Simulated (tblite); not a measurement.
C5H5N (charge +1 and doublet state).
Cartesian coordinates in Å at the GFN2-xTB level; atoms count from 1:
```xyz
11
C5H5N angstrom
C      2.3089   -0.7111   -0.0056
C      1.3143   -0.0368    0.1764
C      0.1456    0.7461    0.3867
C     -1.0682    0.3436   -0.4382
C     -1.5461   -0.9689   -0.0712
N     -1.9244   -1.9923    0.2482
H      3.1802   -1.2919   -0.1493
H      0.3954    1.7996    0.1574
H     -0.0797    0.7772    1.4667
H     -1.8912    1.0504   -0.2887
H     -0.8294    0.2868   -1.5084
```

All values are computed: GFN2-xTB (tblite) harmonic vibrations without scaling, gas phase. The method is semi-empirical: single wavenumbers can be off by several per cent or more. One conformer, not necessarily the lowest. Open shells enter through the occupations alone, without spin polarisation, and single modes of such species can be off by tens of per cent.

Harmonic wavenumbers (cm⁻¹): 56.6, 165.1, 213.4, 316.1, 341.5, 423.8, 528.8, 637.0, 683.8, 690.8, 844.1, 903.3, 961.2, 1006.7, 1078.5, 1086.8, 1237.5, 1255.5, 1267.9, 1351.3, 2157.4, 2424.6, 2794.4, 2860.7, 2924.3, 2962.4, 3307.0.

A = 6924, B = 2379, C = 1897 MHz; mass 79.042 u (most abundant isotopes); point group C1, symmetry number 1; spin multiplicity 2.

Question: Zero-point energy?

Answer: Half the sum of the wavenumbers: 17240 cm⁻¹ = 49.29 kcal/mol.

Question: What is S at 298.15 K and 1 bar for an ideal gas of classical rigid rotors and harmonic oscillators?

Answer: Translation 39.04, rotation 26.73, vibration 14.88, spin (R ln 2) 1.38: S = 82.0 cal/(mol K).

Question: And Cp and H(298.15 K) − H(0)?

Answer: Cp = 25.24 cal/(mol K), of which vibrations give 17.29 (their classical limit is 27 R = 53.7); H(298.15 K) − H(0) = 4.83 kcal/mol without the zero-point energy, 2.46 from vibrations.

Question: Which modes carry the vibrational entropy at 298.15 K?

Answer: 56.6 cm⁻¹: 4.57; 165.1 cm⁻¹: 2.49; 213.4 cm⁻¹: 2.01; 316.1 cm⁻¹: 1.33; 341.5 cm⁻¹: 1.21; 423.8 cm⁻¹: 0.88 cal/(mol K); the other 21 give 2.39 together.

Question: How do the functions run with temperature in this model?

Answer: 
| T (K) | S (cal/(mol K)) | Cp (cal/(mol K)) | H − H(0) (kcal/mol) | G − H(0) (kcal/mol) | ln q(vib) |
| --- | --- | --- | --- | --- | --- |
| 100 | 62.2 | 13.1 | 1.02 | -5.20 | 0.75 |
| 200 | 73.2 | 19.3 | 2.64 | -12.00 | 2.00 |
| 300 | 82.2 | 25.4 | 4.88 | -19.78 | 3.36 |
| 500 | 97.6 | 35.0 | 10.98 | -37.81 | 6.19 |
| 800 | 116.1 | 43.8 | 22.90 | -69.97 | 10.27 |
| 1000 | 126.3 | 47.6 | 32.06 | -94.23 | 12.78 |

q(vib) and H(0) count from the zero-point level.

Hindered rotation and anharmonicity are outside this model. Other conformers, if any are populated, would add a mixing term that is left out. The structure is chiral; the term R ln 2 for an equal mix with its mirror image is left out.

Time: 0.17 s wall. Hardware: one thread, Arm Neoverse V2 (aarch64), no GPU (shared host). The figure is for the frequency step alone.
